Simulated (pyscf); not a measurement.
`[CH3][Zn][Cl]` + `[ClH]` → `[CH3][ZnH]` + `[Cl][Cl]` (four-centre exchange; singlet surface; Cl–Zn, Cl–H broken, H–Zn, Cl–Cl formed). Structures and frequencies: ωB97X-D3(BJ)/def2-SVP in PySCF. Energies in kcal/mol from the separated reactants.

```json
[
 {"level": "ωB97X-D3(BJ)/def2-TZVP", "barrier": "80.3", "reaction energy": "+77.3"},
 {"level": "r²SCAN/def2-TZVP", "barrier": "66.9", "reaction energy": "+76.4"},
 {"level": "B3LYP-D3(BJ)/def2-TZVP", "barrier": "69.5", "reaction energy": "+73.6"},
 {"level": "PBE0-D3(BJ)/def2-TZVP", "barrier": "(withheld)", "reaction energy": "+75.6"},
 {"level": "ωB97M-D3(BJ)/def2-TZVP", "barrier": "79.4", "reaction energy": "+75.1"},
 {"level": "HF/def2-TZVP", "barrier": "(withheld)", "reaction energy": "(withheld)"}
]
```

**Question.** Complete the blanks.

**Answer.** 
- PBE0-D3(BJ)/def2-TZVP, barrier: 70.4
- HF/def2-TZVP, barrier: 99.5
- HF/def2-TZVP, reaction energy: +83.7

On the reactant side the descent ends in a complex, 4.3 kcal/mol under the separated species and 84.6 kcal/mol under the saddle at ωB97X-D3(BJ)/def2-TZVP. At B3LYP-D3(BJ) the saddle lies under the separated products, which points to a path from their complex (located at ωB97X-D3(BJ) alone), and parting the products costs more than the saddle. At r²SCAN, PBE0-D3(BJ) this geometry lies under the product side: in single points on another level's saddle the reverse barrier vanishes, and the forward threshold there is about the reaction energy. At the saddle there is also a short Cl–Zn contact that neither side keeps. The same reactants can far more easily swap their chlorine atoms, which gives H₃C–Zn–Cl + HCl back and no new species (barrier +4.6 kcal/mol at ωB97M-D3(BJ)/def2-TZVP, against +79.4 kcal/mol here). This is the saddle that the search found; another between the same sides may lie lower. Elements up to Kr have no core potential and no relativistic terms here.
